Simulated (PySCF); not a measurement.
A molecule has these computed properties:

```
Quantity                                                                                                Value
-------------------------------------------------------------------------------------------------  ----------
mean static polarisability (PBE/def2-TZVPD, PySCF; gas phase, geometry B3LYP-D3(BJ)/def2-TZVP)     40.2 bohr³
dipole moment (r2SCAN/def2-TZVPD, PySCF; gas phase, geometry B3LYP-D3(BJ)/def2-TZVP)                   0.94 D
mean static polarisability (r2SCAN/def2-TZVPD, PySCF; gas phase, geometry B3LYP-D3(BJ)/def2-TZVP)  38.8 bohr³
highest occupied level (r2SCAN/def2-TZVPD, PySCF; gas phase, geometry B3LYP-D3(BJ)/def2-TZVP)        -5.24 eV
highest occupied level (PBE/def2-TZVPD, PySCF; gas phase, geometry B3LYP-D3(BJ)/def2-TZVP)           -4.99 eV
orbital gap (PBE/def2-TZVPD, PySCF; gas phase, geometry B3LYP-D3(BJ)/def2-TZVP)                       4.77 eV
dipole moment (PBE/def2-TZVPD, PySCF; gas phase, geometry B3LYP-D3(BJ)/def2-TZVP)                      0.92 D
orbital gap (r2SCAN/def2-TZVPD, PySCF; gas phase, geometry B3LYP-D3(BJ)/def2-TZVP)                    5.81 eV
```

Question: Which substance is it?
(A) C2H4N (SMILES [CH]=NC, multiplicity 2)
(B) CHO2+ (SMILES O=C=[OH+])
(C) C2H7N (SMILES CNC)
(D) CH3Be+ (SMILES [Be+][CH3])

Answer: C, C2H7N (SMILES CNC). The others differ: CHO2+ (SMILES O=C=[OH+]) has highest occupied level -17.88 eV (PBE/def2-TZVPD, PySCF; gas phase, geometry PBE0-D3(BJ)/def2-TZVP) and highest occupied level -18.26 eV (r2SCAN/def2-TZVPD, PySCF); CH3Be+ (SMILES [Be+][CH3]) has highest occupied level -14.19 eV (PBE/def2-TZVPD, PySCF; gas phase, geometry B3LYP-D3(BJ)/def2-TZVPD) and highest occupied level -14.29 eV (r2SCAN/def2-TZVPD, PySCF; gas phase, geometry PBE-D3(BJ)/def2-TZVPD); C2H4N (SMILES [CH]=NC, multiplicity 2) has dipole moment 2.13 D (PBE/def2-TZVPD, PySCF) and dipole moment 2.13 D (r2SCAN/def2-TZVPD, PySCF).
